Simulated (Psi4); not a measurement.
**C3HN (cyanoacetylene): a first try and a second**

Aim: the energy in a field of C3HN (cyanoacetylene) at CEPA(1)/jun-cc-pV(D+d)Z (sfX2C, Cholesky decomposition, electric field (0.01, 0, 0) a.u.).

The calculation is run with Psi4 1.11.

### 1 The molecule

C3HN has 5 atoms, charge 0, and is taken as a singlet. As SMILES, `C#CC#N`. The coordinates come from a PBE0-D4/def2-TZVP relaxation.

Bond lengths: C1–C2 1.201 Å, C2–C3 1.369 Å, C3–N4 1.154 Å, C1–H5 1.066 Å. Angles: C1–C2–C3 180.0°, C2–C3–N4 180.0°, C2–C1–H5 179.9°.

### 2 The input as first written

job.dat

```
memory 1.6 GB

molecule {
  C     -0.137800     1.253000     0.148800
  C     -0.000300     0.068900     0.002100
  C      0.157500    -1.280600    -0.165000
  N      0.291100    -2.418400    -0.305600
  H     -0.260600     2.303500     0.278300
  symmetry c1
  no_reorient
  no_com
}

set {
  scf_type       cd
  freeze_core    true
  perturb_h      true
  perturb_with   dipole
  perturb_dipole [0.01, 0.0, 0.0]
  maxiter        5
  relativistic   x2c
}

e_tot, wfn = energy('cepa(1)/jun-cc-pV(D+d)Z', return_wfn=True)
```

Launch:

```
$ psi4 -i job.dat -o job.out -n 1
```

job.out:

```text
Psi4 1.11 release

Relativistic analytic gradients are not implemented yet, re-routing to finite differences.

   => Loading Basis Set <=

    Name: JUN-CC-PV(D+D)Z
    Role: ORBITAL
    Keyword: BASIS

         ---------------------------------------------------------
                                   SCF
                              RHF Reference
                        1 Threads,   1525 MiB Core
         ---------------------------------------------------------

  ==> Geometry <==

    Molecular point group: c1
    Full point group: C1

    Geometry (in Angstrom), charge = 0, multiplicity = 1:

       Center              X                  Y                   Z               Mass
    ------------   -----------------  -----------------  -----------------  -----------------
         C           -0.137800000000     1.253000000000     0.148800000000    12.000000000000
         C           -0.000300000000     0.068900000000     0.002100000000    12.000000000000
         C            0.157500000000    -1.280600000000    -0.165000000000    12.000000000000
         N            0.291100000000    -2.418400000000    -0.305600000000    14.003074004430
         H           -0.260600000000     2.303500000000     0.278300000000     1.007825032230

  Running in c1 symmetry.

[... 55 lines left out ...]
  perturb_with = DIPOLE         ------------------------------------------------------------
[... 15 lines left out ...]
    WARNING: The X2C and Dirac Hamiltonians have substatially different eigenvalues!
[... 8 lines left out ...]
  SCF Guess: Superposition of Atomic Densities via on-the-fly atomic UHF (no occupation information).

   -------------------------
    Irrep   Nso     Nmo
   -------------------------
     A         77      77
   -------------------------
    Total      77      77
   -------------------------

  ==> Iterations <==

                        Total Energy        Delta E     RMS |[F,P]|

   @RHF iter SAD:  -167.30480018561127   -1.67305e+02   0.00000e+00
   @RHF iter   1:  -168.56861452214017   -1.26381e+00   4.55774e-03 DIIS/ADIIS
   @RHF iter   2:  -168.60835819730110   -3.97437e-02   3.33857e-03 DIIS/ADIIS
   @RHF iter   3:  -168.63606597108287   -2.77078e-02   5.77437e-04 DIIS/ADIIS
   @RHF iter   4:  -168.63725270827197   -1.18674e-03   2.06699e-04 DIIS/ADIIS
   @RHF iter   5:  -168.63740493878404   -1.52231e-04   7.33962e-05 DIIS

PsiException: Could not converge SCF iterations in 5 iterations.

  Failed to converge.

psi4.driver.p4util.exceptions.SCFConvergenceError: Could not converge SCF iterations in 5 iterations.

Printing out the relevant lines from the Psithon --> Python processed input file:
    core.set_global_option("PERTURB_H", "true")
    core.set_global_option("PERTURB_WITH", "dipole")
    core.set_global_option("PERTURB_DIPOLE", [0.01, 0.0, 0.0])
    core.set_global_option("MAXITER", 5)
    core.set_global_option("RELATIVISTIC", "x2c")
--> e_tot, wfn = energy('cepa(1)/jun-cc-pV(D+d)Z', return_wfn=True)

!-----------------------------------------------------!
!                                                     !
!  Could not converge SCF iterations in 5 iterations. !
!                                                     !
!-----------------------------------------------------!

    Psi4 run time: 0:00:01.60
```

It took 2.5 s on 1 thread of Intel Xeon Platinum 8488C (Sapphire Rapids), shared host; peak memory 0.23 GiB.

### 3 Diagnosis

No converged result was reached.

The log says `Could not converge SCF iterations in 5 iterations.`. The cause is that the iteration cap is too low for convergence. To mend it: SCF iteration cap at its default in place of 5.

### 4 Try two

calc.inp

```
memory 1600 mb

molecule geom {
  0 1
  C     -0.137800     1.253000     0.148800
  C     -0.000300     0.068900     0.002100
  C      0.157500    -1.280600    -0.165000
  N      0.291100    -2.418400    -0.305600
  H     -0.260600     2.303500     0.278300
  symmetry c1
  no_reorient
  no_com
}

set globals {
  scf_type       cd
  freeze_core    true
  perturb_h      true
  perturb_with   dipole
  perturb_dipole [0.01, 0.0, 0.0]
  relativistic   x2c
}

energy('cepa(1)/jun-cc-pV(D+d)Z')
print_variables()
```

Launch:

```
$ psi4 calc.inp calc.out -n 1
```

calc.out:

```text
[...]
  Running in c1 symmetry.
[...]
  Nuclear repulsion =   77.285797045159697
[...]
  Multiplicity = 1
[...]
  Nalpha       = 13
  Nbeta        = 13
[...]
    Number of basis functions: 77
[...]
    WARNING: The X2C and Dirac Hamiltonians have substatially different eigenvalues!
             This is probably caused by the recontraction of the basis set.
[...]
   @RHF iter   1:  -168.56861452214017   -1.26381e+00   4.55774e-03 ADIIS/DIIS
[...]
   @RHF iter  12:  -168.63742550947234   -9.37916e-12   9.97303e-09 DIIS
[...]
    Orbital Energies [Eh]
    ---------------------
    Doubly Occupied:
       1A    -15.630835     2A    -11.331406     3A    -11.319043
       4A    -11.313069     5A     -1.258755     6A     -1.102629
       7A     -0.912891     8A     -0.755898     9A     -0.594113
      10A     -0.551843    11A     -0.551753    12A     -0.430564
      13A     -0.430510
[...]
  @RHF Final Energy:  -168.63742550947234
   => Energetics <=
    Nuclear Repulsion Energy =             77.2857970451596969
    One-Electron Energy =                -379.4798263442012285
    Two-Electron Energy =                 133.5566037895691807
    Total Energy =                       -168.6374255094723367
[...]
 Multipole Moments:
 ------------------------------------------------------------------------------------
     Multipole            Electronic (a.u.)      Nuclear  (a.u.)        Total (a.u.)
 ------------------------------------------------------------------------------------
 L = 1.  Multiply by 2.5417464519 to convert [e a0] to [Debye]
 Dipole X            :         -3.9619695            3.5781964           -0.3837731
 Dipole Y            :         28.8440206          -27.1695374            1.6744833
 Dipole Z            :          3.8834079           -3.6764622            0.2069457
 Magnitude           :                                                    1.7303186
[...]
      * SCS-MP2 total energy:                 -169.147882828932
[...]
      * MP2 total energy:                     -169.164369712143
[...]
```

It took 8.1 s on 1 thread of Intel Xeon Platinum 8488C (Sapphire Rapids), shared host; peak memory 0.48 GiB.

### 5 Outcome

At CEPA(1)/jun-cc-pV(D+d)Z (sfX2C, Cholesky decomposition, electric field (0.01, 0, 0) a.u.):

```
                                   quantity          value
                               total energy  -169.18160 Eh
      HOMO–LUMO gap (Hartree–Fock orbitals)       12.75 eV
correlation energy (4 core orbitals frozen)     -544.2 mEh
```
